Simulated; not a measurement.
`C/C(F)=C/CF` + H₂S → `FCS` + `C=C(C)F`  (substitution at a C–C bond)

Gas-phase electronic energies from the program, PBE0-D4/def2-TZVP geometries. CCSD(T)/CBS is the MP2 limit (def2-TZVPP, def2-QZVPP) plus CCSD(T) − MP2 in def2-TZVPP, frozen cores. This one scheme is used for every species. One conformer a species, not always the lowest.

`C/C(F)=C/CF`:

Cartesian coordinates in Å:
```
C 1.448 0.323 -1.286
C 0.461 0.400 -0.187
F 0.557 1.557 0.494
C -0.440 -0.505 0.169
C -1.398 -0.345 1.289
F -2.703 -0.404 0.814
H 1.349 -0.617 -1.827
H 1.301 1.153 -1.982
H 2.465 0.402 -0.891
H -0.482 -1.423 -0.405
H -1.266 0.613 1.794
H -1.292 -1.153 2.020
```

H₂S:

```xyz
3

S    -0.101   -0.461    0.401
H    -0.711   -0.056   -0.723
H     0.812    0.518    0.323
```

`FCS`:

Cartesian coordinates in Å:
```
F -0.640 1.383 -0.127
C 0.289 0.376 -0.014
S -0.289 -1.187 -0.663
H 0.560 0.281 1.038
H 1.167 0.646 -0.604
H -1.088 -1.498 0.369
```

`C=C(C)F`:

Z-matrix (Å, degrees):
```
C
C 1 1.480
H 1 1.093 2 110.3
H 1 1.093 2 110.3 3 118.5
H 1 1.089 2 110.7 3 -120.7
F 2 1.347 1 111.9 3 -59.2
C 2 1.321 1 128.8 3 120.8
H 7 1.082 2 120.9 1 180.0
H 7 1.080 2 120.0 1 -0.0
```

```csv
species,CCSD(T)/CBS(def2) energy (Eh)
`C/C(F)=C/CF`,-355.37707
H₂S,-398.97279
`FCS`,-537.40796
`C=C(C)F`,-216.93493
```

Question: Work out ΔE.

Answer: ΔE = (-537.40796) + (-216.93493) − (-355.37707) − (-398.97279) = 0.00697 Eh = +4.4 kcal/mol.

Question: What do rigid-rotor, harmonic-oscillator terms from PBE0-D4/def2-TZVP frequencies (298.15 K, 1 bar) make of the CCSD(T)/CBS value? (An estimate is asked.)

Answer: the program gave: ΔZPE = +1.7 kcal/mol, ΔH = +5.4 kcal/mol, ΔS = 10 J/(mol·K), ΔG = +4.7 kcal/mol.

Largest T1 diagnostic among the species: 0.011.

From PBE to PBE0 (25 % exact exchange), in def2-TZVPP and without D4, ΔE moves by +0.8 kcal/mol. At CCSD(T), def2-SVP lies +3.4 kcal/mol from the extrapolated value and def2-TZVPP +0.6 kcal/mol.

Wall times of runs on species here (3 to 12 atoms): CCSD(T)/def2-SVP single point (4 runs), 0.15 to 11 s each on 2 to 4 threads; PBE0-D4/def2-TZVPP single point (4 runs), 0.25 to 3 s each on 2 to 4 threads; CCSD(T)/def2-QZVPP single point, 8 s on 2 threads; PBE0-D4/def2-TZVP relaxation (4 runs), 0.6 to 36 s each on 2 to 4 threads; CCSD(T)/def2-TZVPP single point (4 runs), 0.3 s to 5.3 min each on 2 to 4 threads; PBE0-D4/def2-TZVP vibrational analysis (4 runs), 2.9 s to 2.8 min each on 2 to 4 threads. The processor was Arm Neoverse V1 (where recorded). Some hosts were shared with other jobs. The program was a development build.
